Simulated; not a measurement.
A nudged elastic band was laid between two geometries of BClH2 + H3P (8 atoms, charge 0, multiplicity 1).

Computed with RKS PBE-D4/def2-SVP.

```
movable images  : 9
climbing image  : yes
spring          : 5.0 eV/Å²
optimiser       : quadratic models (default)
start path      : through a guess of the saddle point
force threshold : 0.05 eV/Å
iteration limit : 60
end points      : relaxed
```

Image 0:

```xyz
8
Properties=species:S:1:pos:R:3
B -0.025 0.300 0.044
H -0.123 0.773 1.156
H 1.015 -0.109 -0.424
Cl -1.436 0.350 -0.999
P -0.211 -2.856 1.227
H -0.822 -2.761 -0.074
H 1.114 -2.684 0.691
H -0.372 -1.441 1.482
```

Image 10:

```xyz
8
Properties=species:S:1:pos:R:3
B 0.154 -0.832 -0.397
H -0.739 0.987 2.161
H 1.216 -0.245 -0.394
Cl -1.240 0.002 -1.071
P -0.019 -2.491 0.506
H -0.972 -3.161 -0.329
H 1.170 -3.128 0.021
H -0.429 0.440 2.606
```

(1) Which bonds break or form, and what moves?

(2) What energy profile does the band end with?

(3) What is the geometry of the highest image?

(4) What are the harmonic wavenumbers there?

## Answers

(1) Bonds broken: B1–H2, P5–H8. Bonds formed: B1–P5, H2–H8. BClH2 + H3P becomes BClH3P + H2.

(2) The forces met the threshold. The highest image is number 3 of 0 to 10, 13.7 kcal/mol above the first end and 15.2 kcal/mol above the last; the last end lies 1.5 kcal/mol below the first. A vibrational analysis at the climbing image gives one clearly imaginary mode, 708i cm⁻¹: a first-order saddle point. The orbitals stay closed-shell, which can raise the energy where a bond breaks towards radicals; this wasn't checked here.

```
image  path coordinate (Å)  energy (kcal/mol)  B1–H2 (Å)  P5–H8 (Å)  B1–P5 (Å)
    0                 0.00                0.0       1.21       1.45       3.38
    1                 0.55                0.4       1.21       1.46       3.08
    2                 1.09                4.7       1.22       1.53       2.59
    3                 1.64               13.7       1.30       1.83       2.19
    4                 2.11                9.0       1.48       2.24       2.01
    5                 2.59                6.5       1.90       2.56       1.95
    6                 3.06                2.8       2.31       2.82       1.93
    7                 3.54                0.3       2.66       3.04       1.91
    8                 4.01               -1.0       3.00       3.25       1.90
    9                 4.49               -1.4       3.26       3.46       1.90
   10                 4.96               -1.5       3.26       3.63       1.90
```

(3) 
```xyz
8
Properties=species:S:1:pos:R:3
B -0.108 -0.346 0.167
H 0.010 0.432 1.203
H 0.987 -0.293 -0.340
Cl -1.617 0.092 -0.725
P -0.351 -2.378 0.943
H -0.589 -2.661 -0.443
H 1.059 -2.657 0.869
H -0.251 -0.619 1.430
```

(4) 708i, 109, 190, 508, 600, 686, 706, 763, 824, 989, 1006, 1090, 1175, 2166, 2175, 2331, 2364, 2609 cm⁻¹.

Run time: 3.7 min on 1 thread of Arm Neoverse V2 (shared host), peak memory 0.15 GiB.
